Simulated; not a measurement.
Born–Oppenheimer molecular dynamics of FH3Si + H4N (10 atoms, charge 1, multiplicity 1). It starts from a relaxed structure.

Level of theory: RKS PBE0-D4/def2-SVP.

```
ensemble        : NVT, Nosé–Hoover chain
time step       : 0.5 fs
steps asked     : 150
set temperature : 400 K
thermostat      : time constant 300 fs, chain length 3
seed            : 278030
```

First frame:

```xyz
10
Properties=species:S:1:pos:R:3
N 0.112 0.043 -2.107
H 1.036 -0.284 -2.411
H -0.031 1.003 -2.440
H 0.054 0.018 -1.055
H -0.611 -0.565 -2.510
Si -0.118 -0.044 2.208
F -0.010 -0.007 0.527
H 0.790 1.028 2.682
H 0.325 -1.404 2.596
H -1.546 0.214 2.512
```

**Question.** What does the run give?

**Answer.** The run went to its last step.

```yaml
steps_done: 150
time_covered: 75 fs
mean_temperature_over_the_second_half: 204 K
spread_of_the_potential_energy_over_the_second_half: 5.8 meV per atom
mean_potential_energy_of_the_second_half_above_the_start: 20.7 meV per atom
```

The conserved energy stayed within 0.16 meV per atom of its start (net change 0.11 meV per atom), so the integration is sound. The mean temperature of the second half is 49 % below the set value. A run of 0.075 ps of so small a system gives no equilibrium averages. Limits of this set-up: the dipole of an ion depends on the origin.

**Question.** What happens to the structure?

**Answer.** The same pairs are bonded in the first frame and the last. Pairs count as bonded within 1.25 times the sum of covalent radii (0.12 Å more for H–H). This is one draw of velocities; another would differ in detail.

**Question.** How do temperature and energy run in time?

**Answer.** 
```
time (fs)  T (K)  potential energy less start (eV)  conserved less start (meV/atom)
      0.0    400                             0.000                             0.00
      2.5    286                             0.120                             0.12
      5.0    215                             0.193                             0.11
      7.5    245                             0.161                             0.10
     10.0    287                             0.117                             0.04
     12.5    222                             0.185                             0.11
     15.0    209                             0.199                             0.10
     17.5    230                             0.177                             0.10
     20.0    272                             0.133                             0.05
     22.5    220                             0.188                             0.07
     25.0    126                             0.286                             0.14
     27.5    162                             0.247                             0.07
     30.0    194                             0.214                             0.07
     32.5    169                             0.240                             0.08
     35.0    155                             0.255                             0.12
     37.5    207                             0.201                             0.04
     40.0    169                             0.241                             0.10
     42.5    137                             0.274                             0.08
     45.0    117                             0.296                             0.13
     47.5    182                             0.228                             0.06
     50.0    204                             0.206                             0.08
     52.5    176                             0.235                             0.09
     55.0    166                             0.246                             0.13
     57.5    250                             0.159                             0.04
     60.0    226                             0.184                             0.07
     62.5    155                             0.259                             0.13
     65.0    189                             0.223                             0.11
     67.5    304                             0.104                             0.06
     70.0    325                             0.084                             0.06
     72.5    254                             0.158                             0.10
     75.0    214                             0.200                             0.11
```

The run took 3.5 min on 1 thread of Arm Neoverse V2, with other jobs on the host, peak memory 0.13 GiB.
